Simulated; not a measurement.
Input:

Input:
```yaml
crystal:
  periodic: [false, false, false]
  atoms:
    - {symbol: N, position_ang: [-1.03667998, 0.21808101, -0.21962705]}
    - {symbol: C, position_ang: [0.37808200, 0.45320407, -0.18396338]}
    - {symbol: O, position_ang: [0.86383478, -0.57204883, 0.48523770]}
    - {symbol: H, position_ang: [-1.34697465, -0.53304039, -0.83605118]}
    - {symbol: H, position_ang: [-1.42309263, 0.09168818, 0.70895255]}
    - {symbol: H, position_ang: [0.84765684, 0.77195130, -1.11363335]}
basis:
  gaussian:
    orbitals: def2-TZVPD
hamiltonian:
  xc: {name: wB97M-V}
magnetization: {spin_polarized: true, initial_magnetization: 2}
output: {forces: true}
```

Problem. What final total energy does it print?

Solution. -169.75678 Eh (wB97M-V/def2-TZVPD). This is formamide in a triplet state (unrestricted, ⟨S²⟩ = 2.008), not its closed-shell singlet ground state. The basis has 141 functions.
